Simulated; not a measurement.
**What a trial cell of ZrGa relaxes into**

All numbers below come from an electronic-structure code, DFT PBE, scalar-relativistic, plane waves, PAW. Cutoff 420 eV, Γ-centred k mesh, Gaussian smearing, no spin polarisation in the final step.

The start puts ZrGa on the CoSn structure type (P6/mmm, No. 191), with Zr in place of Co, Ga in place of Sn, at a guessed volume.

```
Zr Ga
1.0
     5.44226    0.00000    0.00000
    -2.72113    4.71314    0.00000
     0.00000    0.00000    4.39092
Zr Ga
3 3
Direct
  0.50000 0.00000 0.00000
  0.50000 0.50000 0.00000
  0.00000 0.50000 0.00000
  0.00000 0.00000 0.00000
  0.33333 0.66667 0.50000
  0.66667 0.33333 0.50000
```

Cell and atoms relax at zero pressure; the relaxation can't lower the symmetry of the start. After a coarse first stage the cell is made exact in the group found at 0.06 Å.

Energies over the elements count from the elements' standard structures at the same level, with no empirical corrections.

Describe the relaxed structure.

It keeps P6/mmm (No. 191). The result has the CoSn (Zr on Co sites) structure. Conventional cell: a = 5.861 Å, c = 4.851 Å. Around Zr lie 4 Zr at 2.93 Å and 6 Ga at 2.93–2.96 Å; around Ga on Wyckoff site a (1 atom of the primitive cell) lie 6 Zr at 2.93 Å; around Ga on Wyckoff site d (2 atoms of the primitive cell) lie 6 Zr at 2.96 Å and 3 Ga at 3.38 Å.

```
Zr Ga
1.0
     5.86093    0.00000    0.00000
    -2.93047    5.07572    0.00000
     0.00000    0.00000    4.85110
Zr Ga
3 3
Direct
  0.50000 0.00000 0.00000
  0.50000 0.50000 0.00000
  0.00000 0.50000 0.00000
  0.00000 0.00000 0.00000
  0.33333 0.66667 0.50000
  0.66667 0.33333 0.50000
```

What are its volume, energy, density and gap?

The volume per atom is 24.05 Å³ and the density is 5.56 g/cm³. The energy over the elements is 0.02 eV/atom. The gap on the 6×6×8 mesh is 0 eV (a metal).

The final run used a 6×6×8 mesh on its 6-atom cell and 0.10 eV smearing. For metals, differences of a few meV/atom aren't resolved. Symmetry constrained the relaxation, so the result can be a saddle point.

Cost: 3 runs of about 2.2 core-minutes in all, on Arm Neoverse V1 (shared hosts).